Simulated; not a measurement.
SnS (Pnma, No. 62), treated with r²SCAN+rVV10 (plane waves, PAW).

Numerical settings: plane-wave cutoff 560 eV, 4×8×8 k mesh (along the axes of the cell as run), Fermi–Dirac smearing 0.01 eV, scalar-relativistic PAW data made under PBE.

Cell (relaxed at this level):

```yaml
crystal:
  lattice:
    - [11.17574, 0.00000, 0.00000]
    - [0.00000, 3.95645, 0.00000]
    - [0.00000, 0.00000, 4.44474]
  atoms:
    - { symbol: S, position: [0.85015, 0.25000, 0.48478] }
    - { symbol: S, position: [0.14985, 0.75000, 0.51522] }
    - { symbol: S, position: [0.64985, 0.75000, 0.98478] }
    - { symbol: S, position: [0.35015, 0.25000, 0.01522] }
    - { symbol: Sn, position: [0.11854, 0.25000, 0.12886] }
    - { symbol: Sn, position: [0.88146, 0.75000, 0.87114] }
    - { symbol: Sn, position: [0.38146, 0.75000, 0.62886] }
    - { symbol: Sn, position: [0.61854, 0.25000, 0.37114] }
```

Give the computed band gap, smallest direct gap on the k points sampled and Γ–Γ gap.


- band gap = 0.97 eV
- smallest direct gap on the k points sampled = 1.29 eV
- Γ–Γ gap = 1.73 eV

Spin–orbit coupling is not included.

Static lattice: no zero-point or thermal effects.

Cost on a shared machine: roughly 4 core-minutes.

The program is a first-principles code.
